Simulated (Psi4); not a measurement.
# C2F3N (cyanotrifluoromethane): CAM-B3LYP/cc-pVDZ

What is the energy change on altering one bond length of C2F3N (cyanotrifluoromethane) at CAM-B3LYP/cc-pVDZ? 

Program for the calculation: Psi4 1.11.

### 1 The system as given

C2F3N has 6 atoms, charge 0, and is taken as a singlet. SMILES: `N#CC(F)(F)F`. The shape is that of a PBE0-D4/def2-TZVP optimisation.

Bond lengths: N1–C2 1.146 Å, C2–C3 1.481 Å, C3–F4 1.326 Å, C3–F5 1.326 Å, C3–F6 1.326 Å. Angles: N1–C2–C3 180.0°, C2–C3–F4 110.1°, C2–C3–F5 110.1°, C2–C3–F6 110.1°, F4–C3–F5 108.8°, F4–C3–F6 108.8°, F5–C3–F6 108.8°.

### 2 A single-point energy at CAM-B3LYP/cc-pVDZ

Input file c2f3n.xyz:

```xyz
6
C2F3N
N      1.022100    -1.705100     0.893500
C      0.486200    -0.810600     0.417800
C     -0.206400     0.345600    -0.197200
F     -1.316000    -0.055800    -0.802300
F      0.581500     0.927000    -1.091500
F     -0.525200     1.234800     0.733600
```

Input file c2f3n.py:

```python
import psi4

psi4.set_memory('1600 MB')
psi4.set_num_threads(1)
psi4.core.set_output_file('psi4.out', False)

with open('c2f3n.xyz') as f:
    atoms = ''.join(f.readlines()[2:])
molecule = psi4.geometry('0 1\n' + atoms + 'symmetry c1\nno_reorient\nno_com')

psi4.set_options({
    'basis': 'cc-pVDZ',
    'reference': 'rks',
    'puream': True,
    'e_convergence': 1e-09,
    'd_convergence': 1e-08,
    'scf_type': 'pk',
    'dft_radial_points': 99,
    'dft_spherical_points': 590,
})

e_tot, wfn = psi4.energy('CAM-B3LYP', return_wfn=True)
print(f'total energy {e_tot:.8f} hartree = {e_tot * 27.211386:.5f} eV')
```

Launch:

```bash
$ python c2f3n.py
```

psi4.out (excerpt; [...] marks lines left out):

```text
[...]
  Running in c1 symmetry.
[...]
  Nuclear repulsion =  232.270648827243122
[...]
  Multiplicity = 1
[...]
  Nalpha       = 23
  Nbeta        = 23
[...]
    Number of basis functions: 84
[...]
   @RKS iter   1:  -430.18809443945480   -4.26456e-01   7.67799e-03 DIIS/ADIIS
[...]
   @RKS iter  11:  -430.35099214578582   -4.54747e-13   9.61962e-09 DIIS
[...]
    Orbital Energies [Eh]
    ---------------------
    Doubly Occupied:
       1A    -24.845380     2A    -24.845364     3A    -24.845347
       4A    -14.461096     5A    -10.574287     6A    -10.345108
       7A     -1.449420     8A     -1.353541     9A     -1.353518
      10A     -1.040454    11A     -0.868663    12A     -0.751118
      13A     -0.711298    14A     -0.711291    15A     -0.578555
      16A     -0.578548    17A     -0.542017    18A     -0.542008
      19A     -0.536942    20A     -0.514758    21A     -0.473921
      22A     -0.453717    23A     -0.453715
[...]
  @RKS Final Energy:  -430.35099214578582
   => Energetics <=
    Nuclear Repulsion Energy =            232.2706488272431216
    One-Electron Energy =               -1054.5981735396740078
    Two-Electron Energy =                 428.3240679637179937
    DFT Exchange-Correlation Energy =     -36.3475353970729316
    Empirical Dispersion Energy =           0.0000000000000000
    VV10 Nonlocal Energy =                  0.0000000000000000
    Total Energy =                       -430.3509921457858241
[...]
 Multipole Moments:
 ------------------------------------------------------------------------------------
     Multipole            Electronic (a.u.)      Nuclear  (a.u.)        Total (a.u.)
 ------------------------------------------------------------------------------------
 L = 1.  Multiply by 2.5417464519 to convert [e a0] to [Debye]
 Dipole X            :          4.4935614           -4.7314963           -0.2379349
 Dipole Y            :         -7.5932451            7.9903290            0.3970839
 Dipole Z            :          5.2002953           -5.4116087           -0.2113135
 Magnitude           :                                                    0.5088634
[...]
```

On the terminal:

```text
total energy -430.35099215 hartree = -11710.44696 eV
```

Wall time 12 s (1 thread of Intel Xeon 6975P-C (Granite Rapids), shared host); peak memory 1.1 GiB.

### 3 The distorted shape: energy and gradient at CAM-B3LYP/cc-pVDZ

Input file c2f3n.json:

```json
{
 "schema_name": "qcschema_input",
 "schema_version": 1,
 "molecule": {
  "schema_name": "qcschema_molecule",
  "schema_version": 2,
  "symbols": ["N", "C", "C", "F", "F", "F"],
  "geometry": [0.74036824, -4.10111387, 3.04044461, -0.27233599, -2.41075385, 2.1415019, -1.5811603, -0.22585251, 0.97932033, -3.67800041, -0.98438857, -0.16415295, 1.09887574, 1.75177612, -2.06263607, -2.18360499, 1.45449196, 2.73827741],
  "molecular_charge": 0,
  "molecular_multiplicity": 1,
  "fix_symmetry": "c1",
  "fix_com": true,
  "fix_orientation": true
 },
 "driver": "gradient",
 "model": {
  "method": "cam-b3lyp",
  "basis": "cc-pVDZ"
 },
 "keywords": {
  "reference": "rks",
  "puream": true,
  "e_convergence": 1e-09,
  "d_convergence": 1e-08,
  "scf_type": "pk",
  "dft_radial_points": 99,
  "dft_spherical_points": 590,
  "scf_properties": ["MULLIKEN_CHARGES", "QUADRUPOLE", "DIPOLE"]
 }
}
```

Launch:

```bash
$ psi4 --qcschema c2f3n.json -n 1 --memory 1600MB
```

stdout (excerpt; [...] marks lines left out):

```text
[...]
  Running in c1 symmetry.
[...]
  Nuclear repulsion =  205.327189547479264
[...]
  Multiplicity = 1
[...]
  Nalpha       = 23
  Nbeta        = 23
[...]
    Number of basis functions: 84
[...]
   @RKS iter   1:  -429.81364957988296   -6.68681e-01   1.00803e-02 DIIS/ADIIS
[...]
   @RKS iter  16:  -430.16915417460541   -5.00222e-12   6.99787e-09 DIIS
[...]
  @RKS Final Energy:  -430.16915417460541
   => Energetics <=
    Nuclear Repulsion Energy =            205.3271895474792643
    One-Electron Energy =               -1000.8117591734721827
    Two-Electron Energy =                 401.4724068413883060
    DFT Exchange-Correlation Energy =     -36.1569913900008402
    Empirical Dispersion Energy =           0.0000000000000000
    VV10 Nonlocal Energy =                  0.0000000000000000
    Total Energy =                       -430.1691541746054099
[...]
 Multipole Moments:
 ------------------------------------------------------------------------------------
     Multipole            Electronic (a.u.)      Nuclear  (a.u.)        Total (a.u.)
 ------------------------------------------------------------------------------------
 L = 1.  Multiply by 2.5417464519 to convert [e a0] to [Debye]
 Dipole X            :         47.8257502          -48.8029670           -0.9772168
 Dipole Y            :         24.2411263          -24.5305197           -0.2893933
 Dipole Z            :        -43.8652030           44.6114412            0.7462381
 Magnitude           :                                                    1.2631597
 L = 2.  Multiply by 1.3450342976 to convert [e a0^2] to [Debye ang]
 Quadrupole XX       :       -216.6882375          194.8125356          -21.8757019
 Quadrupole XY       :         -5.5585476            6.1532926            0.5947450
[...]
  -Total Gradient:
     Atom            X                  Y                   Z
    ------   -----------------  -----------------  -----------------
       1       -0.008884217005     0.017027968390    -0.009735612620
       2        0.000476592847    -0.039413227278     0.032879907147
       3        0.016439571165     0.003344072806    -0.011332892407
       4       -0.032711410206    -0.017862575965     0.006851428774
       5        0.044340123580     0.033423543897    -0.050920941552
       6       -0.019659712246     0.003484931707     0.032253674255
[...]
```

The result, in JSON:

```text
{
 "driver": "gradient",
 "model": {
  "method": "cam-b3lyp",
  "basis": "cc-pVDZ"
 },
 "success": true,
 "return_result": [-0.008884217004601402, 0.01702796838992271, -0.009735612619727885, 0.00047659284652107337, -0.03941322727751417, 0.03287990714684899, 0.016439571165334954, 0.003344072806019647, -0.011332892406651002, -0.03271141020583779, -0.01786257596461681, 0.0068514287738351, 0.04434012358021703, 0.033423543896581455, -0.050920941551967164, -0.019659712246153968, 0.0034849317068880448, 0.03225367425486847],
 "properties": {
  "calcinfo_nbasis": 84,
  "calcinfo_nmo": 84,
  "calcinfo_nalpha": 23,
  "calcinfo_nbeta": 23,
  "calcinfo_natom": 6,
  "nuclear_repulsion_energy": 205.32718954747926,
  "return_energy": -430.1691541746054,
  "return_gradient": [-0.008884217004601402, 0.01702796838992271, -0.009735612619727885, 0.00047659284652107337, -0.03941322727751417, 0.03287990714684899, 0.016439571165334954, 0.003344072806019647, -0.011332892406651002, -0.03271141020583779, -0.01786257596461681, 0.0068514287738351, 0.04434012358021703, 0.033423543896581455, -0.050920941551967164, -0.019659712246153968, 0.0034849317068880448, 0.03225367425486847],
  "scf_one_electron_energy": -1000.8117591734722,
  "scf_two_electron_energy": 401.4724068413883,
  "scf_xc_energy": -36.15699139000084,
  "scf_dipole_moment": [-0.9772167706528663, -0.28939333970556547, 0.7462381246274816],
  "scf_total_energy": -430.1691541746054,
  "scf_total_gradient": [-0.008884217004601402, 0.01702796838992271, -0.009735612619727885, 0.00047659284652107337, -0.03941322727751417, 0.03287990714684899, 0.016439571165334954, 0.003344072806019647, -0.011332892406651002, -0.03271141020583779, -0.01786257596461681, 0.0068514287738351, 0.04434012358021703, 0.033423543896581455, -0.050920941551967164, -0.019659712246153968, 0.0034849317068880448, 0.03225367425486847],
  "scf_iterations": 16
 }
}
```

It took 22 s on 1 thread of Intel Xeon 6975P-C (Granite Rapids), shared host; peak memory 1 GiB.

### 4 Summary of results

Level: CAM-B3LYP/cc-pVDZ.

| quantity | value |
| --- | --- |
| first shape: total energy | -430.35099 Eh |
| first shape: dipole moment | 1.29 D |
| first shape: HOMO energy | -12.35 eV |
| first shape: LUMO energy | 0.84 eV |
| first shape: HOMO–LUMO gap | 13.18 eV |
| distorted shape: total energy | -430.16915 Eh |
| distorted shape: dipole moment | 3.21 D |
| distorted shape: HOMO energy | -10.88 eV |
| distorted shape: LUMO energy | -4.46 eV |
| distorted shape: HOMO–LUMO gap | 6.41 eV |
| distorted shape: largest force on an atom | 3.874 eV/Å |
| energy change with the C3–F5 bond stretched from 1.326 to 2.387 Å | 4.948 eV |

With the C3–F5 bond stretched from 1.326 to 2.387 Å the energy rises by 4.95 eV (114 kcal/mol). The first shape isn't relaxed at this level, so the change isn't measured from a minimum. A restricted reference can't describe the breaking bond well at this length. Mulliken charges (distorted shape) run from -0.31 on F5 to +0.43 on C3; they depend strongly on the basis.
